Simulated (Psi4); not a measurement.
# A workflow on B2NH5 (SMILES BNB), part 2 of 2

Psi4 1.11. The steps go on from the part before.

## 5. The doublet anion: the energy at UCAM-B3LYP/def2-SVPD (density fitting) (run 4)

b2h5n.py reads:

```python
import psi4

psi4.set_memory('1600 MB')
psi4.set_num_threads(1)
psi4.core.set_output_file('run.log', False)

m = psi4.geometry("""
-1 2
B     -0.831975     0.653032    -0.696223
N      0.256645     0.375725     0.168211
B      0.702449    -0.907442     0.573176
H     -1.461892    -0.263413    -1.147066
H     -1.102756     1.795367    -0.955514
H      0.766530     1.173582     0.532698
H      1.645289    -0.997449     1.313736
H      0.126588    -1.877027     0.163034
symmetry c1
""")

psi4.set_options({
    'basis': 'def2-SVPD',
    'reference': 'uks',
})

e, wfn = psi4.energy('cam-b3lyp', molecule=m, return_wfn=True)
print(f'total energy {e:.8f} hartree = {e * 27.211386:.5f} eV')
```

Command:

```console
$ python b2h5n.py
```

run.log:

```text
[...]
  Running in c1 symmetry.
[...]
  Nuclear repulsion =   58.109724996540130
[...]
  Multiplicity = 2
[...]
  Nalpha       = 12
  Nbeta        = 11
[...]
    Number of basis functions: 100
[...]
   @DF-UKS iter   1:  -107.06282469537337   -5.64039e-01   6.94790e-03 ADIIS/DIIS
[...]
   @DF-UKS iter   9:  -107.34498258740989   -5.43996e-08   3.73764e-07 DIIS
[...]
   @S^2 Observed:                7.671203561E-01
[...]
    Orbital Energies [Eh]
    ---------------------
    Alpha Occupied:
       1A    -14.196557     2A     -6.591372     3A     -6.591294
       4A     -0.731037     5A     -0.397997     6A     -0.393033
       7A     -0.285213     8A     -0.240270     9A     -0.192140
      10A     -0.183683    11A     -0.172524    12A      0.049606
    Alpha Virtual:
      13A      0.189721    14A      0.199221    15A      0.233142
      16A      0.239136    17A      0.284035    18A      0.288029
      19A      0.298348    20A      0.318225    21A      0.320812
      22A      0.322818    23A      0.339891    24A      0.342084
      25A      0.370876    26A      0.407615    27A      0.436932
[...]
  @DF-UKS Final Energy:  -107.34498258740989
   => Energetics <=
    Nuclear Repulsion Energy =             58.1097249965401303
    One-Electron Energy =                -262.7929704546729681
    Two-Electron Energy =                 109.4989828679719466
    DFT Exchange-Correlation Energy =     -12.1607199972490090
    Empirical Dispersion Energy =           0.0000000000000000
    VV10 Nonlocal Energy =                  0.0000000000000000
    Total Energy =                       -107.3449825874098877
[...]
 Multipole Moments:
 ------------------------------------------------------------------------------------
     Multipole            Electronic (a.u.)      Nuclear  (a.u.)        Total (a.u.)
 ------------------------------------------------------------------------------------
 L = 1.  Multiply by 2.5417464519 to convert [e a0] to [Debye]
 Dipole X            :          0.4701760           -0.0466539            0.4235221
 Dipole Y            :          0.7347835           -0.0717424            0.6630411
 Dipole Z            :          0.3348967           -0.0317763            0.3031205
 Magnitude           :                                                    0.8431349
[...]
```

Standard output:

```text
total energy -107.34498259 hartree = -2921.00576 eV
```

It took 8.4 s on 1 thread of Intel Xeon 6975P-C (Granite Rapids), shared host; peak memory 0.76 GiB.

## 6. The doublet anion: a geometry optimisation at UCAM-B3LYP/def2-SVPD (density fitting) (run 5)

b2h5n.in reads:

```
memory 1600 MB

molecule system {
  -1 2
  B
  N 1 1.417476
  B 2 1.417482 1 126.36043
  H 1 1.199969 2 118.87304 3 0.10396
  H 1 1.202283 4 121.76159 2 -179.78316
  H 2 1.014598 1 116.82039 4 -179.89435
  H 3 1.20228 2 119.36579 6 -0.06932
  H 3 1.19997 7 121.76127 2 179.86338
  symmetry c1
}

set globals {
  basis        def2-SVPD
  reference    uks
  geom_maxiter 50
}

opt('cam-b3lyp')
```

Command:

```console
$ psi4 -n 1 b2h5n.in b2h5n.out
```

b2h5n.out:

```text
[...]
  Running in c1 symmetry.
[...]
  Nuclear repulsion =   58.109728591924480
[...]
  Multiplicity = 2
[...]
  Nalpha       = 12
  Nbeta        = 11
[...]
    Number of basis functions: 100
[...]
   @DF-UKS iter   1:  -107.06282460621026   -5.64039e-01   6.94791e-03 ADIIS/DIIS
[...]
   @DF-UKS iter   9:  -107.34799333366698   -1.11129e-11   5.33406e-09 DIIS
[...]
   @S^2 Observed:                7.688147473E-01
[...]
    Orbital Energies [Eh]
    ---------------------
    Alpha Occupied:
       1A    -14.199389     2A     -6.600044     3A     -6.599978
       4A     -0.729356     5A     -0.403733     6A     -0.379901
       7A     -0.287058     8A     -0.243915     9A     -0.190029
      10A     -0.180721    11A     -0.175824    12A      0.043435
    Alpha Virtual:
      13A      0.190232    14A      0.199795    15A      0.232202
      16A      0.240168    17A      0.282955    18A      0.288038
      19A      0.297643    20A      0.315198    21A      0.316827
      22A      0.322263    23A      0.334979    24A      0.348361
      25A      0.368326    26A      0.404406    27A      0.430773
[...]
  @DF-UKS Final Energy:  -107.34799333366698
   => Energetics <=
    Nuclear Repulsion Energy =             57.2500781513767762
    One-Electron Energy =                -261.0601263126665685
    Two-Electron Energy =                 108.5979917447980085
    DFT Exchange-Correlation Energy =     -12.1359369171752078
    Empirical Dispersion Energy =           0.0000000000000000
    VV10 Nonlocal Energy =                  0.0000000000000000
    Total Energy =                       -107.3479933336669774
[...]
 Multipole Moments:
 ------------------------------------------------------------------------------------
     Multipole            Electronic (a.u.)      Nuclear  (a.u.)        Total (a.u.)
 ------------------------------------------------------------------------------------
 L = 1.  Multiply by 2.5417464519 to convert [e a0] to [Debye]
 Dipole X            :         -0.0000002           -0.0000001           -0.0000003
 Dipole Y            :          0.6564193            0.0592231            0.7156424
 Dipole Z            :          0.2704765            0.0244026            0.2948791
 Magnitude           :                                                    0.7740140
[...]
  -Total Gradient:
     Atom            X                  Y                   Z
    ------   -----------------  -----------------  -----------------
       1       -0.000000029369    -0.000015598790    -0.000022645018
       2        0.000000071498     0.000034349388     0.000014155908
       3       -0.000000003498    -0.000027108817     0.000005072166
       4        0.000000195271    -0.000014089327     0.000015660619
       5       -0.000000111974     0.000002819628     0.000013178902
       6       -0.000000048828    -0.000002272693    -0.000000948798
       7        0.000000136750     0.000011309038    -0.000007358817
       8       -0.000000209969     0.000001074208    -0.000021036680
[...]
    Final optimized geometry and variables:
    Molecular point group: c1
    Full point group: C1
    Geometry (in Angstrom), charge = -1, multiplicity = 2:
    B
    N             1    1.431713
    B             2    1.431714      1  135.211321
    H             1    1.215902      2  120.102552      3   -0.000879
    H             1    1.219174      4  120.831984      2  179.999945
    H             2    1.014898      1  112.394338      4  179.999193
    H             3    1.219174      2  119.065444      6   -0.000930
    H             3    1.215902      7  120.832019      2  179.999999
    Psi4 run time: 0:00:49.59
[...]
```

Standard output:

```text
Optimizer: Optimization complete!
```

Run time: 51 s. Hardware: 1 thread of Intel Xeon 6975P-C (Granite Rapids), shared host; peak memory 0.82 GiB.

Step by step:

| step | energy from the first frame kept (eV) | largest force (eV/Å) |
| --- | --- | --- |
| 0 | 0.0000 | 0.5285 |
| 1 | -0.0713 | 0.4452 |
| 2 | -0.0809 | 0.1536 |
| 3 | -0.0819 | 0.0217 |
| 4 | -0.0819 | 0.0019 |

After the run. Bond lengths: B1–N2 1.432 Å, N2–B3 1.432 Å, B1–H4 1.216 Å, B1–H5 1.219 Å, N2–H6 1.015 Å, B3–H7 1.219 Å, B3–H8 1.216 Å. Angles: B1–N2–B3 135.2°, B1–N2–H6 112.4°, B3–N2–H6 112.4°, N2–B1–H4 120.1°, N2–B1–H5 119.1°, N2–B3–H7 119.1°, N2–B3–H8 120.1°, H4–B1–H5 120.8°, H7–B3–H8 120.8°.

## 7. Results

The summary covers parts 1 to 2.

| quantity | value |
| --- | --- |
| run 1, CAM-B3LYP/def2-SVPD: total energy at the end | -107.36509 Eh |
| run 1, CAM-B3LYP/def2-SVPD: dipole moment | 1.24 D |
| run 1, CAM-B3LYP/def2-SVPD: HOMO energy | -10.68 eV |
| run 1, CAM-B3LYP/def2-SVPD: LUMO energy | -0.27 eV |
| run 1, CAM-B3LYP/def2-SVPD: HOMO–LUMO gap | 10.41 eV |
| doublet cation, run 2: total energy | -106.92815 Eh |
| doublet cation, run 2: HOMO energy (highest over α and β) | -16.54 eV |
| doublet cation, run 2: LUMO energy (lowest over α and β) | -13.12 eV |
| doublet cation, run 2: ⟨S²⟩ | 0.757 |
| doublet cation, run 3: total energy at the end | -106.96009 Eh |
| doublet cation, run 3: HOMO energy (highest over α and β) | -16.46 eV |
| doublet cation, run 3: LUMO energy (lowest over α and β) | -10.39 eV |
| doublet cation, run 3: ⟨S²⟩ | 0.755 |
| doublet anion, run 4: total energy | -107.34498 Eh |
| doublet anion, run 4: HOMO energy (highest over α and β) | 1.35 eV |
| doublet anion, run 4: LUMO energy (lowest over α and β) | 5.12 eV |
| doublet anion, run 4: ⟨S²⟩ | 0.767 |
| doublet anion, run 5: total energy at the end | -107.34799 Eh |
| doublet anion, run 5: HOMO energy (highest over α and β) | 1.18 eV |
| doublet anion, run 5: LUMO energy (lowest over α and β) | 5.14 eV |
| doublet anion, run 5: ⟨S²⟩ | 0.769 |
| adiabatic electron affinity (to the doublet anion, no zero-point term) | -0.465 eV |
| adiabatic ionisation energy (to the doublet cation, no zero-point term) | 11.021 eV |

The adiabatic electron affinity (to the doublet anion, no zero-point term) is −0.47 eV (−44.9 kJ/mol). A negative value puts this state of the anion above the relaxed parent: the electron is not bound at this level, and such a value depends on the basis. The adiabatic ionisation energy (to the doublet cation, no zero-point term) is 11.02 eV (254 kcal/mol). The optimisation (run 1, CAM-B3LYP/def2-SVPD) took 4 steps and changed the energy by -0.002 eV. The optimisation (doublet cation, run 3) took 14 steps and changed the energy by -0.869 eV. The HOMO (doublet anion, run 4) lies at positive energy, 1.35 eV; only total energies tell whether the electron is bound.
